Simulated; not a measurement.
`N=C(Cl)C=S` → 2 C• + Cl• + 2 H• + N• + S•  (atomization)

Isolated molecules relaxed with PBE0-D4/def2-TZVP; ΔE leaves out vibrations. CCSD(T)/CBS adds triple-zeta CCSD(T) − MP2 to the extrapolated MP2 energy (def2 sets, frozen cores). This one scheme is used for every species, atoms too. Functionals use def2-TZVPP. B3LYP here is the variant with VWN-RPA as its local correlation; programs differ in this. HSE06 is defined as in plane-wave codes. No spin–orbit coupling; open shells (•) take unrestricted orbitals. Spin–orbit coupling would lower the free atoms: a little for C, Cl, S. One conformer a species, not always the lowest.

| level | ΔE (kcal/mol) | difference from CCSD(T)/CBS |
| --- | --- | --- |
| LDA (SPW92) | 762.0 | 130.8 |
| PBE-D4 | 670.5 | 39.3 |
| revPBE-D4 | 649.1 | 17.9 |
| BLYP-D4 | 644.1 | 12.9 |
| r2SCAN-D4 | 637.4 | 6.2 |
| B97M-V | 639.1 | 7.9 |
| PBE0-D4 | 643.3 | 12.1 |
| r2SCANh-D4 | 628.9 | -2.3 |
| r2SCAN0-D4 | 616.6 | -14.6 |
| HSE06-D4 | 644.1 | 12.9 |
| BHLYP-D4 | 597.6 | -33.6 |
| CAM-B3LYP-D4 | 631.5 | 0.3 |
| ωB97X-V | 634.7 | 3.5 |
| ωB97M-V | 637.9 | 6.7 |
| B2PLYP | 626.0 | -5.2 |
| PBE-QIDH | 629.4 | -1.8 |
| PBE | 665.9 | 34.7 |
| BLYP | 633.8 | 2.6 |
| r2SCAN | 636.4 | 5.2 |
| PBE0 | 639.4 | 8.2 |
| B3LYP | 626.4 | -4.8 |
| r2SCANh | 627.7 | -3.5 |
| HSE06 | 640.5 | 9.3 |
| BHLYP | 592.0 | -39.2 |
| CAM-B3LYP | 627.6 | -3.6 |
| LC-ωPBE | 626.9 | -4.3 |
| HF/def2-SVP | 403.5 | -227.7 |
| MP2/def2-SVP | 606.8 | -24.4 |
| CCSD/def2-SVP | 575.1 | -56.1 |
| CCSD(T)/def2-SVP | 590.0 | -41.2 |
| HF/def2-TZVPP | 400.1 | -231.1 |
| MP2/def2-TZVPP | 632.4 | 1.2 |
| SCS-MP2/def2-TZVPP | 622.5 | -8.7 |
| CCSD/def2-TZVPP | 589.0 | -42.2 |
| CCSD(T)/def2-TZVPP | 608.9 | -22.3 |
| HF/def2-QZVPP | 400.9 | -230.3 |
| MP2/def2-QZVPP | 645.5 | 14.3 |
| SCS-MP2/def2-QZVPP | 637.2 | 6.0 |
| HF/CBS(def2) | 401.1 | -230.1 |
| MP2/CBS(def2) | 654.7 | 23.5 |
| CCSD(T)/CBS | 631.2 | 0 |

Largest T1 diagnostic among the species: 0.014.

The D4 term adds +7.4 kcal/mol with B3LYP and +3.8 kcal/mol with PBE0; it sums over pairs of atoms, weighted by their polarisabilities, and B3LYP, whose exchange is more repulsive, gets the larger term. From BLYP to BHLYP (50 % exact exchange), in def2-TZVPP and without D4, ΔE moves by −41.8 kcal/mol: exact exchange takes away binding that semilocal exchange gives to molecules. Leaving LDA and LC-ωPBE aside and taking each functional with its dispersion term where it has one, the values spread over 72.9 kcal/mol, from BHLYP-D4 to PBE-D4. LDA lies +96.1 kcal/mol from PBE without D4, its usual overbinding.

For atomizations the MP2-based limit and the directly extrapolated one differ by several kJ/mol either way, and by 10 to 25 for some Ge, Se and Sn compounds, so smaller differences from it don't rank the levels.

Wall times of runs on species here (7 atoms): revPBE-D4/def2-TZVPP single point, 2.5 s; CCSD(T)/def2-SVP single point, 3.7 s; CAM-B3LYP-D4/def2-TZVPP single point, 4.5 s; r2SCANh-D4/def2-TZVPP single point, 7 s; wB97M-V/def2-TZVPP single point, 14 s; PBE0-D4/def2-TZVP vibrational analysis, 2.5 min. They ran on 2 threads of Arm Neoverse V1. The hosts were shared, and the program was a development build.
